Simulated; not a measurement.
Calculated with an electronic-structure code (gas phase, PBE0-D4/def2-TZVP geometries, no zero-point term in ΔE). CCSD(T)/CBS adds triple-zeta CCSD(T) − MP2 to the extrapolated MP2 energy (def2 sets, frozen cores). This one scheme is used for every species. DFT in def2-TZVPP. B3LYP here is the variant with VWN-RPA as its local correlation; programs differ in this. One conformer a species, not always the lowest.

Consider the hydrogenolysis of a C–O bond: `C=C(Cl)OC` + H₂ → `C=CCl` + CH₃OH.

(1) Is it downhill or uphill in electronic energy at CCSD(T)/CBS, and by how much? (An estimate is asked.)

(2) What do these levels give: PBE-D4, r2SCAN-D4, PBE0-D4, B3LYP-D4, ωB97M-V, B3LYP, MP2/def2-TZVPP, CCSD/def2-TZVPP, CCSD(T)/def2-TZVPP, MP2/def2-QZVPP, SCS-MP2/def2-QZVPP, MP2/CBS(def2)? (Estimate.)

Largest T1 diagnostic among the species: 0.011.

## Answers

(1) The program gave: Downhill: ΔE = -16.6 kcal/mol.

(2) The calculation gave: PBE-D4 -13.0, r2SCAN-D4 -13.0, PBE0-D4 -15.0, B3LYP-D4 -14.6, ωB97M-V -15.3, B3LYP -17.3, MP2/def2-TZVPP -15.1, CCSD/def2-TZVPP -17.9, CCSD(T)/def2-TZVPP -16.2, MP2/def2-QZVPP -15.3, SCS-MP2/def2-QZVPP -16.7, MP2/CBS(def2) -15.5 kcal/mol.

In def2-TZVPP, CCSD(T) changes the Hartree–Fock value by +5.5 kcal/mol (the triples alone add +1.7 kcal/mol) and MP2 changes it by +6.6 kcal/mol. From PBE to PBE0 (25 % exact exchange), in def2-TZVPP and without D4, ΔE moves by −1.8 kcal/mol.

Wall times of runs on species here (2 to 10 atoms): PBE0-D4/def2-TZVPP single point (4 runs), 0.05 to 2.1 s each; CCSD(T)/def2-QZVPP single point (3 runs), 0.15 to 87 s each. They ran on 2 to 4 threads of Arm Neoverse V2 or Intel Xeon Platinum 8488C (where recorded). Some hosts were shared, so the times are rough. The program was a development build.
